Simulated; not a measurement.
Born–Oppenheimer molecular dynamics of C4H5FO (11 atoms, charge 0, multiplicity 1). It starts from a relaxed structure.

Method: RKS r2SCAN-D4/6-31G.

```yaml
ensemble: NVT, Langevin thermostat
time_step: 0.25 fs
steps_asked: 319
set_temperature: 300 K
friction: 0.01 /fs
seed: 44008
```

First frame:

```xyz
11
Properties=species:S:1:pos:R:3
C -0.482 -0.589 1.629
O 0.496 0.215 0.886
C 0.484 -0.018 -0.492
F 0.818 -1.403 -0.734
C 0.904 1.000 -1.454
C -0.382 0.664 -1.477
H -0.261 -1.654 1.510
H -1.500 -0.374 1.277
H -0.369 -0.285 2.669
H 1.709 1.588 -1.863
H -1.351 0.799 -1.931
```

Task: What does the run give?

Result: The run went to its last step.

| Property | Result |
| --- | --- |
| steps done | 319 |
| time covered | 79.75 fs |
| mean temperature over the second half | 278 K |
| spread of the potential energy over the second half | 5.6 meV per atom |
| mean potential energy of the second half above the start | 26.6 meV per atom |

A run of 0.08 ps of so small a system gives no equilibrium averages. Limits of this set-up: no polarisation functions.

Task: What happens to the structure?

Result: The same pairs are bonded in the first frame and the last. Pairs count as bonded within 1.25 times the sum of covalent radii (0.12 Å more for H–H). This is one draw of velocities; another would differ in detail.

Task: How do temperature and energy run in time?

Result: 
```tsv
time (fs)	T (K)	potential energy less start (eV)
0	273	0.000
6.5	159	0.146
13	176	0.145
19.5	198	0.160
26	247	0.138
32.5	261	0.192
39	275	0.208
45.5	271	0.222
52	264	0.309
58.5	284	0.259
65	229	0.368
71.5	323	0.308
78	245	0.360
```

The run took 24 min on 2 threads of Arm Neoverse N1 (shared host), peak memory 0.14 GiB.
